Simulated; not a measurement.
A made-up structure of C₃H₃O (charge +1), closed shell:

C1  (0.093, 0.929, -0.438)
C2  (-0.476, -0.205, 0.006)
C3  (0.324, -1.155, 0.632)
O4  (0.957, -1.925, 1.137)
H5  (-0.520, 1.678, -0.929)
H6  (0.719, -0.240, 0.994)
H7  (1.153, 1.135, -0.328)
(Å)

It is relaxed with PBE-D4/def2-SVP and then PBE0-D4/def2-TZVP. Atoms count as bonded within 1.22 times the sum of their covalent radii (H–H: 0.88 Å). The end point is not checked to be a true minimum.

Problem. Does its bonding change? (A judgement: the text doesn't fix the answer.)

Solution. The calculation gives: Yes. Formed: C2–H6; broken: C3–H6.

Where it ends: The first stage lowers the energy by 4.81 eV in 13 steps. It ends as C₃H₃O ([CH2][CH][C][O]), total charge +1:
```xyz
7
angstrom
C 0.1605 0.9146 -0.3542
C 0.7156 0.0271 0.4893
C 0.1748 -1.2512 0.5681
O -0.2520 -2.2814 0.6393
H -0.6944 0.6738 -0.9775
H 1.5708 0.2187 1.1336
H 0.5735 1.9157 -0.4249
```

Labels in which every atom is bracketed show which atoms are joined, not bond orders.

For scale, one of the runs: PBE0-D4/def2-TZVP relaxation, 142 basis functions, launched by `dft run in.yaml --threads 2 --pin off --events-out ev --progress --plain --max-ram 4352MiB`. Hardware: 2 CPU threads of an Intel Xeon 6975P-C, shared host. Wall time about 7 s.
